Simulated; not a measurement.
Input (B3LYP-D3(BJ)/def2-TZVP):

Input:
```yaml
crystal:
  periodic: [false, false, false]
  atoms:
    - {symbol: C, position_ang: [-0.11297246, -0.82618696, -0.93497238]}
    - {symbol: S, position_ang: [-0.00494597, -0.01071399, 0.86956393]}
    - {symbol: C, position_ang: [-0.02158301, 0.64831402, -0.84621075]}
    - {symbol: H, position_ang: [0.92219812, -1.19358984, -1.06328472]}
    - {symbol: H, position_ang: [0.88672315, 1.20370038, -1.10909744]}
    - {symbol: H, position_ang: [-0.92245285, 1.22855104, -1.05354184]}
basis:
  gaussian:
    orbitals: def2-TZVP
hamiltonian:
  xc: b3lyp
  dispersion: d3bj
total_charge: -1
phonons: {temperatures: {t_min: 298.15, t_max: 298.15, t_step: 100}}
```

Output:

```
Functional definition: B3LYP
integrals: 0.03 GiB planned
763 factors; their error is unknown
mean field: 0.35 GiB planned
mean field evaluation 1: about -12954.8092 eV, gradient 3.6e1 eV
mean field evaluation 2: about -12946.8028 eV, gradient 6.3e1 eV
mean field evaluation 4: about -12958.0392 eV, gradient 1.7e0 eV
mean field evaluation 8: about -12958.0471 eV, gradient 1.2e-1 eV
mean field evaluation 16: about -12958.0548 eV, gradient 2.4e-4 eV
mean field -12958.05477486 eV, -476.1997296911 hartree, gradient 2.1e-5 eV, S^2 0.000000; 0 other end points of the search recorded, 0 dependent functions left out
the calculation of the forces begins
reference -12958.05498304 eV, -476.1997373415 hartree; 16, 16 occupied and 101, 101 virtual orbitals, 763 factors
these checks for a lower state are left out or cut short: stability, starts, cluster_reference, orbital_swaps, neighbouring_geometries, increment
integrals: 0.03 GiB planned
763 factors; their error is unknown
mean field: 0.35 GiB planned
mean field -12958.05467948 eV, -476.1997261859 hartree, gradient 1.2e-6 eV, S^2 0.000000; 0 other end points of the search recorded, 0 dependent functions left out
the calculation of the forces begins
reference -12958.05488772 eV, -476.1997338387 hartree; 16, 16 occupied and 101, 101 virtual orbitals, 763 factors
these checks for a lower state are left out or cut short: stability, starts, cluster_reference, orbital_swaps, neighbouring_geometries, increment
integrals: 0.03 GiB planned
763 factors; their error is unknown
mean field: 0.35 GiB planned
mean field evaluation 32: about -12958.0547 eV, gradient 8.4e-7 eV
mean field -12958.05467505 eV, -476.1997260230 hartree, gradient 1.2e-6 eV, S^2 0.000000; 0 other end points of the search recorded, 0 dependent functions left out
the calculation of the forces begins
reference -12958.05488316 eV, -476.1997336711 hartree; 16, 16 occupied and 101, 101 virtual orbitals, 763 factors
these checks for a lower state are left out or cut short: stability, starts, cluster_reference, orbital_swaps, neighbouring_geometries, increment
integrals: 0.03 GiB planned
763 factors; their error is unknown
mean field: 0.35 GiB planned
mean field -12958.05467070 eV, -476.1997258635 hartree, gradient 1.2e-6 eV, S^2 0.000000; 0 other end points of the search recorded, 0 dependent functions left out
the calculation of the forces begins
reference -12958.05487886 eV, -476.1997335129 hartree; 16, 16 occupied and 101, 101 virtual orbitals, 763 factors
these checks for a lower state are left out or cut short: stability, starts, cluster_reference, orbital_swaps, neighbouring_geometries, increment
integrals: 0.03 GiB planned
763 factors; their error is unknown
mean field: 0.35 GiB planned
mean field -12958.05469158 eV, -476.1997266307 hartree, gradient 1.3e-6 eV, S^2 0.000000; 0 other end points of the search recorded, 0 dependent functions left out
the calculation of the forces begins
reference -12958.05489979 eV, -476.1997342822 hartree; 16, 16 occupied and 101, 101 virtual orbitals, 763 factors
these checks for a lower state are left out or cut short: stability, starts, cluster_reference, orbital_swaps, neighbouring_geometries, increment
integrals: 0.03 GiB planned
763 factors; their error is unknown
mean field: 0.35 GiB planned
mean field -12958.05474875 eV, -476.1997287315 hartree, gradient 1.2e-6 eV, S^2 0.000000; 0 other end points of the search recorded, 0 dependent functions left out
the calculation of the forces begins
reference -12958.05495687 eV, -476.1997363798 hartree; 16, 16 occupied and 101, 101 virtual orbitals, 763 factors
these checks for a lower state are left out or cut short: stability, starts, cluster_reference, orbital_swaps, neighbouring_geometries, increment
integrals: 0.03 GiB planned
[...]
mean field -12958.05476555 eV, -476.1997293489 hartree, gradient 1.2e-6 eV, S^2 0.000000; 0 other end points of the search recorded, 0 dependent functions left out
the calculation of the forces begins
reference -12958.05497379 eV, -476.1997370015 hartree; 16, 16 occupied and 101, 101 virtual orbitals, 763 factors
these checks for a lower state are left out or cut short: stability, starts, cluster_reference, orbital_swaps, neighbouring_geometries, increment
integrals: 0.03 GiB planned
763 factors; their error is unknown
mean field: 0.35 GiB planned
mean field -12958.05475577 eV, -476.1997289896 hartree, gradient 1.2e-6 eV, S^2 0.000000; 0 other end points of the search recorded, 0 dependent functions left out
the calculation of the forces begins
reference -12958.05496398 eV, -476.1997366412 hartree; 16, 16 occupied and 101, 101 virtual orbitals, 763 factors
these checks for a lower state are left out or cut short: stability, starts, cluster_reference, orbital_swaps, neighbouring_geometries, increment
integrals: 0.03 GiB planned
763 factors; their error is unknown
mean field: 0.35 GiB planned
mean field -12958.05477114 eV, -476.1997295544 hartree, gradient 1.2e-6 eV, S^2 0.000000; 0 other end points of the search recorded, 0 dependent functions left out
the calculation of the forces begins
reference -12958.05497929 eV, -476.1997372037 hartree; 16, 16 occupied and 101, 101 virtual orbitals, 763 factors
these checks for a lower state are left out or cut short: stability, starts, cluster_reference, orbital_swaps, neighbouring_geometries, increment
integrals: 0.03 GiB planned
763 factors; their error is unknown
mean field: 0.35 GiB planned
mean field evaluation 192: about -12958.0547 eV, gradient 5.0e-3 eV
mean field -12958.05470852 eV, -476.1997272533 hartree, gradient 1.2e-6 eV, S^2 0.000000; 0 other end points of the search recorded, 0 dependent functions left out
the calculation of the forces begins
reference -12958.05491670 eV, -476.1997349036 hartree; 16, 16 occupied and 101, 101 virtual orbitals, 763 factors
these checks for a lower state are left out or cut short: stability, starts, cluster_reference, orbital_swaps, neighbouring_geometries, increment
integrals: 0.03 GiB planned
763 factors; their error is unknown
mean field: 0.35 GiB planned
mean field -12958.05469669 eV, -476.1997268184 hartree, gradient 1.2e-6 eV, S^2 0.000000; 0 other end points of the search recorded, 0 dependent functions left out
the calculation of the forces begins
reference -12958.05490487 eV, -476.1997344691 hartree; 16, 16 occupied and 101, 101 virtual orbitals, 763 factors
these checks for a lower state are left out or cut short: stability, starts, cluster_reference, orbital_swaps, neighbouring_geometries, increment
integrals: 0.03 GiB planned
763 factors; their error is unknown
mean field: 0.35 GiB planned
mean field -12958.05475397 eV, -476.1997289236 hartree, gradient 1.2e-6 eV, S^2 0.000000; 0 other end points of the search recorded, 0 dependent functions left out
the calculation of the forces begins
reference -12958.05496216 eV, -476.1997365743 hartree; 16, 16 occupied and 101, 101 virtual orbitals, 763 factors
these checks for a lower state are left out or cut short: stability, starts, cluster_reference, orbital_swaps, neighbouring_geometries, increment
integrals: 0.03 GiB planned
763 factors; their error is unknown
mean field: 0.35 GiB planned
mean field -12958.05472920 eV, -476.1997280132 hartree, gradient 1.2e-6 eV, S^2 0.000000; 0 other end points of the search recorded, 0 dependent functions left out
the calculation of the forces begins
reference -12958.05493737 eV, -476.1997356634 hartree; 16, 16 occupied and 101, 101 virtual orbitals, 763 factors
these checks for a lower state are left out or cut short: stability, starts, cluster_reference, orbital_swaps, neighbouring_geometries, increment
integrals: 0.03 GiB planned
763 factors; their error is unknown
mean field: 0.35 GiB planned
mean field -12958.05475198 eV, -476.1997288503 hartree, gradient 1.2e-6 eV, S^2 0.000000; 0 other end points of the search recorded, 0 dependent functions left out
the calculation of the forces begins
reference -12958.05496016 eV, -476.1997365007 hartree; 16, 16 occupied and 101, 101 virtual orbitals, 763 factors
these checks for a lower state are left out or cut short: stability, starts, cluster_reference, orbital_swaps, neighbouring_geometries, increment
integrals: 0.03 GiB planned
763 factors; their error is unknown
mean field: 0.35 GiB planned
mean field evaluation 224: about -12958.0473 eV, gradient 1.6e-4 eV
mean field -12958.05476852 eV, -476.1997294582 hartree, gradient 1.2e-6 eV, S^2 0.000000; 0 other end points of the search recorded, 0 dependent functions left out
the calculation of the forces begins
reference -12958.05497670 eV, -476.1997371086 hartree; 16, 16 occupied and 101, 101 virtual orbitals, 763 factors
these checks for a lower state are left out or cut short: stability, starts, cluster_reference, orbital_swaps, neighbouring_geometries, increment
integrals: 0.03 GiB planned
763 factors; their error is unknown
mean field: 0.35 GiB planned
mean field -12958.05469290 eV, -476.1997266793 hartree, gradient 1.2e-6 eV, S^2 0.000000; 0 other end points of the search recorded, 0 dependent functions left out
the calculation of the forces begins
reference -12958.05490110 eV, -476.1997343305 hartree; 16, 16 occupied and 101, 101 virtual orbitals, 763 factors
these checks for a lower state are left out or cut short: stability, starts, cluster_reference, orbital_swaps, neighbouring_geometries, increment
integrals: 0.03 GiB planned
763 factors; their error is unknown
mean field: 0.35 GiB planned
mean field -12958.05470857 eV, -476.1997272548 hartree, gradient 1.2e-6 eV, S^2 0.000000; 0 other end points of the search recorded, 0 dependent functions left out
the calculation of the forces begins
reference -12958.05491672 eV, -476.1997349044 hartree; 16, 16 occupied and 101, 101 virtual orbitals, 763 factors
these checks for a lower state are left out or cut short: stability, starts, cluster_reference, orbital_swaps, neighbouring_geometries, increment
integrals: 0.03 GiB planned
763 factors; their error is unknown
mean field: 0.35 GiB planned
mean field -12958.05474982 eV, -476.1997287710 hartree, gradient 1.2e-6 eV, S^2 0.000000; 0 other end points of the search recorded, 0 dependent functions left out
the calculation of the forces begins
reference -12958.05495797 eV, -476.1997364204 hartree; 16, 16 occupied and 101, 101 virtual orbitals, 763 factors
these checks for a lower state are left out or cut short: stability, starts, cluster_reference, orbital_swaps, neighbouring_geometries, increment
integrals: 0.03 GiB planned
763 factors; their error is unknown
mean field: 0.35 GiB planned
mean field evaluation 256: about -12958.0547 eV, gradient 8.2e-7 eV
mean field -12958.05472463 eV, -476.1997278454 hartree, gradient 1.2e-6 eV, S^2 0.000000; 0 other end points of the search recorded, 0 dependent functions left out
the calculation of the forces begins
reference -12958.05493284 eV, -476.1997354968 hartree; 16, 16 occupied and 101, 101 virtual orbitals, 763 factors
these checks for a lower state are left out or cut short: stability, starts, cluster_reference, orbital_swaps, neighbouring_geometries, increment
integrals: 0.03 GiB planned
763 factors; their error is unknown
mean field: 0.35 GiB planned
mean field -12958.05475294 eV, -476.1997288855 hartree, gradient 1.2e-6 eV, S^2 0.000000; 0 other end points of the search recorded, 0 dependent functions left out
the calculation of the forces begins
reference -12958.05496111 eV, -476.1997365355 hartree; 16, 16 occupied and 101, 101 virtual orbitals, 763 factors
these checks for a lower state are left out or cut short: stability, starts, cluster_reference, orbital_swaps, neighbouring_geometries, increment
integrals: 0.03 GiB planned
763 factors; their error is unknown
mean field: 0.35 GiB planned
mean field -12958.05476877 eV, -476.1997294674 hartree, gradient 1.2e-6 eV, S^2 0.000000; 0 other end points of the search recorded, 0 dependent functions left out
the calculation of the forces begins
reference -12958.05497696 eV, -476.1997371182 hartree; 16, 16 occupied and 101, 101 virtual orbitals, 763 factors
Total energy: -12958.24456554 eV, -476.2067043701 hartree
Atom 0 at    -0.112972    -0.826187    -0.934972 Å, force     0.000495    -0.000347    -0.000139 eV/Å
Atom 1 at    -0.004946    -0.010714     0.869564 Å, force     0.000127     0.000037     0.000274 eV/Å
Atom 2 at    -0.021583     0.648314    -0.846211 Å, force    -0.000627     0.000013    -0.000256 eV/Å
Atom 3 at     0.922198    -1.193590    -1.063285 Å, force    -0.000357    -0.000032     0.000030 eV/Å
Atom 4 at     0.886723     1.203700    -1.109097 Å, force     0.000165     0.000192     0.000112 eV/Å
Atom 5 at    -0.922453     1.228551    -1.053542 Å, force     0.000198     0.000137    -0.000020 eV/Å
Dipole moment:     0.282945     0.545264     0.047019 e Å
Vibrations: 430.32 616.23 883.49 921.76 993.98 1045.75 1064.46 1231.71 1482.61 2871.27 2966.12 3031.73 cm⁻¹, zero-point energy 1.087306 eV
```

It need not be the lowest isomer of its formula. Whether it binds its extra electron was not tested at this geometry.
